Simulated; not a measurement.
Rock-salt SrSe was calculated with Hartree–Fock (PAW).

Run with plane-wave cutoff 460 eV, 8×8×8 k mesh, Fermi–Dirac smearing 0.01 eV, scalar-relativistic PAW data made under PBE.

Properties against volume:

```csv
V (Å³/atom),P (GPa),direct gap at Γ (eV),smallest gap on the k mesh (eV)
32.219,2.22,9.759,8.987
33.365,0.64,9.536,9.033
33.915,-0.02,9.434,9.052
34.763,-0.94,9.282,9.076
35.611,-1.75,9.138,9.097
```

The fundamental gap (9.05 eV at the equilibrium volume, on the SCF mesh) lies elsewhere than Γ–Γ.

Note: the cell is over a tenth larger than the published one (another phase or state, or a fault of the published cell, is possible).

Spin–orbit coupling is not included.

The program is a quantum-chemistry and plane-wave code.
